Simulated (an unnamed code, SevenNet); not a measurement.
For Zn3P2 (P4₂/nmc, No. 137), the machine-learned potential SevenNet-0 (trained on PBE and PBE+U data) gives:

- equilibrium lattice constant a: 8.103 Å
- lattice parameter c: 11.530 Å

Question: What does r²SCAN+rVV10 in the unnamed code (PAW) give for the same quantities?

Answer: 
- lattice constant a: 7.998 Å (drops by 1.3 %)
- lattice parameter c: 11.287 Å (drops by 2.1 %)

Changes are worked out from the printed values.

Unless a cell is named, each level is at its own relaxed cell.

Caveats: the relaxation could not lower the start's symmetry, so the cell can be a saddle point above a distorted one (SevenNet-0, r²SCAN+rVV10). The unnamed code's density-functional and Hartree–Fock values are scalar-relativistic unless marked +SOC, with PAW data made under PBE.

The unnamed code is a quantum-chemistry and plane-wave program.
